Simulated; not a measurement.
Geometry optimisation, RKS PBE0-D4/cc-pVDZ.

The input (input.yaml):

```yaml
crystal:
  periodic: [false, false, false]
  atoms:
    - { symbol: C, position_ang: [-0.02722, 0.9451, -0.23835] }
    - { symbol: C, position_ang: [0.45517, -0.43181, 0.21052] }
    - { symbol: "N", position_ang: [1.48984, -0.89626, 0.578] }
    - { symbol: O, position_ang: [-0.87679, -1.29034, 0.10081] }
    - { symbol: H, position_ang: [-0.49928, 0.87416, -1.21877] }
    - { symbol: H, position_ang: [-0.76274, 1.33067, 0.46962] }
    - { symbol: H, position_ang: [0.81886, 1.63289, -0.28944] }
    - { symbol: H, position_ang: [-1.52251, -0.65268, -0.2162] }
total_charge: -1
basis:
  gaussian: { orbitals: cc-pVDZ }
hamiltonian:
  xc: pbe0
  dispersion: d4
relax:
  f_tol: 0.015
  max_steps: 40
output:
  orbitals: {}
```

Launched with:

```bash
$ dft run input.yaml --threads 1 --pin off --max-ram 2048MiB --backend cpu --events-out ev --progress --plain --runs-dir out
```

Problem. Where does it end, and by what steps?

Solution. It converged. Limits of this set-up: an anion without diffuse functions, the dipole of an ion depends on the origin. After 6 steps the energy has fallen by 0.077 eV; H5 moved furthest, 0.12 Å.

```csv
step,energy less start (eV),largest force component (eV/Å),accepted
0,0.0000,1.884,yes
1,-0.0534,0.543,yes
2,-0.0644,0.326,yes
3,-0.0740,0.280,yes
4,-0.0765,0.154,yes
5,-0.0773,0.022,yes
6,-0.0773,0.004,yes
```

```xyz
8
Properties=species:S:1:pos:R:3
C -0.026 0.948 -0.245
C 0.411 -0.464 0.198
N 1.505 -0.883 0.534
O -0.851 -1.315 0.141
H -0.448 0.964 -1.272
H -0.806 1.382 0.416
H 0.853 1.608 -0.222
H -1.562 -0.729 -0.154
```

Run time: 17 s on 1 CPU thread of a shared host.
